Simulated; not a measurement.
**Energy profile**

The step: CH₂OS ([OH][CH][S]) + HF → CH₂OS ([O][CH][SH]) + HF; bonds formed: H1–F7, S5–H6; bonds broken: H1–O2, H6–F7 (atoms numbered as in the saddle structure below).

| atom | x (Å) | y (Å) | z (Å) |
| --- | --- | --- | --- |
| H1 | -0.9617 | 0.6286 | 0.1781 |
| O2 | -0.4814 | 0.5832 | -0.8836 |
| C3 | 0.5323 | -0.1525 | -0.8064 |
| H4 | 1.1032 | -0.3011 | -1.7258 |
| S5 | 1.0762 | -0.9213 | 0.5896 |
| H6 | -0.1138 | -0.2829 | 1.3156 |
| F7 | -1.1547 | 0.4460 | 1.3325 |

Electronic energies by CCSD(T) at an estimated basis limit (MP2 extrapolated from triple and quadruple zeta, plus CCSD(T) − MP2 in triple zeta), on PBE0-D4/def2-TZVP structures; CH₃FOS, closed shell; no counterpoise correction. Program: an electronic-structure code. Basis: def2-TZVPP and def2-QZVPP. Cores are frozen in the correlated methods. Extrapolation: Hartree–Fock as exp(−7.88 √X), correlation as X^−2.97.

Problem. Give the profile in kcal/mol, counted from the separated reactants. (An estimate is asked for; the value comes from the calculation.)

Solution. The calculation gives:
```json
{"point": "separated: CH₂OS (linked as [OH][CH][S]; H1, O2, C3, H4, S5; singlet) + HF (H6, F7; singlet)", "kcal/mol": "0.00"}
{"point": "start structure", "kcal/mol": "-9.43"}
{"point": "saddle", "kcal/mol": "3.14"}
{"point": "end structure", "kcal/mol": "-10.08"}
{"point": "separated: HF (H1, F7; singlet) + CH₂OS (linked as [O][CH][SH]; O2, C3, H4, S5, H6; singlet)", "kcal/mol": "-0.64"}
```

T1 diagnostic: at most 0.019.

For scale, one of the runs: CCSD(T)/def2-TZVPP, 177 basis functions, launched by `dft run in.yaml --threads 2 --pin off --events-out ev --progress --plain --max-ram 4352MiB`. Time: 20 s of wall clock on 2 CPU threads of an AMD EPYC 9R45; the host was shared. Peak host memory: 1.7 GiB.
